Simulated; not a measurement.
# SiH5 (doublet): inputs that go wrong at distance H1–H2 along a hydrogen transfer = 0.693 Å

1 input is run for SiH5 (doublet) as typed; the log has to tell whether the result can be used and what must change.

Computed with an electronic-structure code, Gaussian basis. Level: the settings change from run to run.

9 further runs of the same task are left out: 2 for a mislabelled method, 6 that didn't finish, 1 set aside as unsound or not needed.

**1. The system**

The geometry derives from fragments relaxed apart (PBE0/def2-TZVP) and kept rigid, so it is no stationary point. A hydrogen atom is moved between rigid fragments.

6 atoms, charge 0, spin multiplicity 2.

Atoms are counted from 1 here; the program's logs count them from 0.

Bond lengths: H1–H2 0.693 Å, Si3–H4 1.486 Å, Si3–H5 1.486 Å, Si3–H6 1.486 Å. Angles: H4–Si3–H5 111.3°, H4–Si3–H6 111.3°, H5–Si3–H6 111.3°.

**2. Input 1**

File in.yaml:

```yaml
crystal:
  periodic: [false, false, false]
  atoms:
    - {symbol: H, position_ang: [-2.426926, 0.000000, -0.000001]}
    - {symbol: H, position_ang: [-1.733926, 0.000000, -0.000001]}
    - {symbol: Si, position_ang: [0.091074, 0.000000, 0.000000]}
    - {symbol: H, position_ang: [0.541048, -1.416253, 0.000001]}
    - {symbol: H, position_ang: [0.541048, 0.708126, -1.226511]}
    - {symbol: H, position_ang: [0.541047, 0.708127, 1.226511]}
basis:
  gaussian: {orbitals: 6-31G}
magnetization: {spin_polarized: false, initial_magnetization: 1}
correlation: {active_space: {window: {electrons: 3, orbitals: 3}, states: [{multiplicity: 2, weights: [1, 1]}], root: 2}}
```

On the command line:

```
dft run in.yaml --threads 1 --pin off --events-out ev --progress --plain --max-ram 2393MiB
```

The log of the run:

```text
Error: the active space averages no state 2, counted from zero
```

It took 0.03 s on 1 thread of Intel Xeon Platinum 8488C, shared host.

Diagnosis: The run was refused. The root asked for lies beyond the states averaged. To mend it, average more states or name a lower root.

**3. Summary**

```tsv
input	level	ended	cause	time
1	CASSCF(3,3)/6-31G	refused	the root asked for lies beyond the states averaged	0.03 s
```

1 refused.
